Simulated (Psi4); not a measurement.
C3H7O, sextet, geometry from GFN2-xTB of the parent state (a higher spin typed on purpose: the parent is the radical C[CH]OC with a doublet ground state, so the sextet is an excited state).

Psi4 was given this input:
```
memory 2 GB

molecule mol {
0 6
  O     0.071016   -0.664560    0.191091
  C    -0.066928    0.673034   -0.090827
  C     1.358185   -1.190349    0.025896
  C    -1.445500    1.211084   -0.046957
  H     0.688640    1.129537   -0.713194
  H     1.292993   -2.255086    0.244584
  H     1.718407   -1.049417   -1.000227
  H     2.071102   -0.720744    0.714009
  H    -1.970384    1.096591   -1.004486
  H    -2.016531    0.679580    0.710337
  H    -1.426901    2.273405    0.191580
}

set basis sto-3g
set reference uhf

energy('scf')
print_variables()
```

Task: What does this run give for the nuclear repulsion energy, <S^2>, total energy?

Result: 
The nuclear repulsion energy is 125.2764 Eh. The <S^2> comes out as 8.765 and the total energy is -189.204877 Ha.

These values belong to the state on which the SCF converged, which isn't shown to be the lowest.
